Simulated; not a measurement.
A nudged elastic band was laid between two geometries of FH2SSi (5 atoms, charge 0, multiplicity 2).

Method: UKS PBE0-D4/def2-SVP.

```json
{"movable images": "7", "climbing image": "yes", "spring": "5.0 eV/Å²", "optimiser": "quadratic models (default)", "start path": "through a guess of the saddle point", "force threshold": "0.03 eV/Å", "iteration limit": "60", "end points": "relaxed"}
```

Initial state:

```xyz
5
Properties=species:S:1:pos:R:3
F -0.333 -0.020 1.606
Si 0.088 -0.082 0.041
S -1.154 1.068 -1.217
H -0.020 -1.501 -0.396
H 1.469 0.463 -0.075
```

Final state:

```xyz
5
Properties=species:S:1:pos:R:3
F -0.249 -0.302 1.739
Si 0.188 -0.690 0.217
S -0.051 0.947 -1.132
H -0.756 -1.739 -0.285
H 0.918 1.711 -0.580
```

Problem. Which bonds break or form, and what moves?

Solution. Bonds broken: Si2–H5. Bonds formed: S3–H5.

Problem. Give the energies along the band, and the barrier.

Solution. The forces met the threshold. The highest image is number 3 of 0 to 8, 1.12 eV above the first end and 1.03 eV above the last; the last end lies 0.09 eV above the first. A vibrational analysis at the climbing image gives one clearly imaginary mode, 1345i cm⁻¹: a first-order saddle point.

```json
{"image": "0", "path coordinate (Å)": "0.00", "energy (eV)": "0.00", "Si2–H5 (Å)": "1.49", "S3–H5 (Å)": "2.92"}
{"image": "1", "path coordinate (Å)": "0.39", "energy (eV)": "0.13", "Si2–H5 (Å)": "1.50", "S3–H5 (Å)": "2.55"}
{"image": "2", "path coordinate (Å)": "0.78", "energy (eV)": "0.59", "Si2–H5 (Å)": "1.54", "S3–H5 (Å)": "2.09"}
{"image": "3", "path coordinate (Å)": "1.17", "energy (eV)": "1.12", "Si2–H5 (Å)": "1.66", "S3–H5 (Å)": "1.63"}
{"image": "4", "path coordinate (Å)": "1.49", "energy (eV)": "0.71", "Si2–H5 (Å)": "1.92", "S3–H5 (Å)": "1.40"}
{"image": "5", "path coordinate (Å)": "1.82", "energy (eV)": "0.32", "Si2–H5 (Å)": "2.26", "S3–H5 (Å)": "1.35"}
{"image": "6", "path coordinate (Å)": "2.15", "energy (eV)": "0.15", "Si2–H5 (Å)": "2.55", "S3–H5 (Å)": "1.35"}
{"image": "7", "path coordinate (Å)": "2.47", "energy (eV)": "0.11", "Si2–H5 (Å)": "2.63", "S3–H5 (Å)": "1.35"}
{"image": "8", "path coordinate (Å)": "2.80", "energy (eV)": "0.09", "Si2–H5 (Å)": "2.63", "S3–H5 (Å)": "1.35"}
```

Problem. What is the geometry of the highest image?

Solution. 
```xyz
5
Properties=species:S:1:pos:R:3
F -0.426 -0.182 1.719
Si 0.053 -0.279 0.174
S -0.522 1.222 -1.130
H -0.031 -1.709 -0.224
H 0.976 0.875 -0.580
```

Problem. What are the harmonic wavenumbers there?

Solution. 1345i, 238, 405, 588, 646, 794, 908, 1712, 2246 cm⁻¹.

Time of the run: 5 min on 1 thread of Arm Neoverse N1, with other jobs on the host, peak memory 0.15 GiB.
